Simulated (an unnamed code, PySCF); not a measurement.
Molecule: C2H9OSi2, charge 0, multiplicity 2. It need not be the lowest isomer of its formula. 
Geometry from a B3LYP-D3(BJ)/def2-TZVP (unnamed code) optimisation:
SMILES: [SiH](C)(O[SiH2])C
```xyz
14

Si    -0.8104    -0.0457    -0.4983
C     -1.5870     1.6238    -0.7824
C     -1.6027    -0.9492     0.9306
O      0.7954     0.1913    -0.1852
Si     2.1800    -0.4399     0.4158
H     -0.9177    -0.8708    -1.7282
H     -2.6448     1.5209    -1.0367
H     -1.0928     2.1496    -1.6015
H     -1.5131     2.2457     0.1125
H     -1.1324    -1.9210     1.0951
H     -1.5167    -0.3729     1.8547
H     -2.6646    -1.1211     0.7384
H      1.9193    -1.0784     1.7400
H      3.1627     0.6668     0.5738
```
Charge 0, spin multiplicity 2.


Wanted: enthalpy of formation at 298 K (from the atomisation energy, B3LYP-D3(BJ)/def2-TZVP harmonic zero-point and thermal terms from PySCF, and the atoms' enthalpies of formation in the G2/97 table, which holds older values for B and Si; no spin-orbit terms, and no core term in the frozen-core levels), in kcal/mol. Cores are frozen in the correlated levels unless marked. UHF or UKS for open shells. No spin-orbit coupling. Non-relativistic. The coupled-cluster limit lacks core correlation, which all-electron functionals hold. CBS marks a two-point X^-3 extrapolation of the correlation energy; Hartree-Fock from the larger set.

```csv
level,program,enthalpy of formation at 298 K (kcal/mol)
HF/cc-pV(T+d)Z,unnamed code,211.8
SVWN5/def2-TZVPD,unnamed code,-218.7
revPBE/def2-TZVPD,unnamed code,-36.4
PBE0-D4/def2-TZVPD,unnamed code + dftd4,-70.5
```

Task: Predict the CCSD(T)/CBS(cc-pV(T+d)Z,cc-pV(Q+d)Z) result (unnamed code).

Result: -78.9 kcal/mol, so PBE0-D4/def2-TZVPD differs from it by 8.4 kcal/mol.
